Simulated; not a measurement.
## Reading a saddle point

A first-order saddle point of CH₄FNO₂, singlet, PBE0-D4/def2-TZVP, with one imaginary mode of 753i cm⁻¹:

```
9
angstrom
H 0.1568 0.9506 -1.1319
O -0.6076 0.2477 -1.0497
C -0.3768 -0.3663 0.0678
O -1.2270 -1.3215 0.3990
N 0.6292 -0.0530 0.8057
H 1.2215 0.8738 0.2136
F 1.3440 1.6184 -0.6733
H -1.8969 -1.3842 -0.2941
H 0.7568 -0.5656 1.6629
```

Basis: def2-TZVPP and def2-QZVPP; cores frozen in the correlated methods. Extrapolation: Hartree–Fock as exp(−7.88 √X), correlation as X^−2.97.

Task: Which contacts change along the imaginary mode, and what lies on either side? (Judge from chemistry; the calculation decides.)

Result: The calculation gives: The step is CH₃NO₂ ([NH][C]([OH])[OH]) + HF → CH₃NO₂ ([NH2][C]([O])[OH]) + HF, with the molecules in contact on both sides. Shortening one way: H1–F7, N5–H6; lengthening the same way: H1–O2, H6–F7.
```tsv
pair	one side (Å)	saddle (Å)	other side (Å)
H1–F7	1.71	1.44	0.96
N5–H6	1.49	1.25	1.01
H1–O2	0.99	1.04	1.58
H6–F7	1.01	1.16	2.10
```

Task: Which side is lower, and how far does the saddle lie above each? (To be estimated.)

Result: The calculation gives: The side with H1–F7, N5–H6 short is lower by 0.666 eV; the saddle lies 0.800 eV above it and 0.134 eV above the other (CCSD(T) at an estimated basis limit (MP2 extrapolated from triple and quadruple zeta, plus CCSD(T) − MP2 in triple zeta); electronic energies).

T1 diagnostic: at most 0.014.

Labels in which every atom is bracketed show which atoms are joined, not bond orders.

For scale, one of the runs: CCSD(T)/def2-TZVPP, 211 basis functions (an equivalent command: `dft run in.yaml --threads 4`). The run took 73 s on 4 CPU threads (shared host), with 3.4 GiB of host memory at its peak.
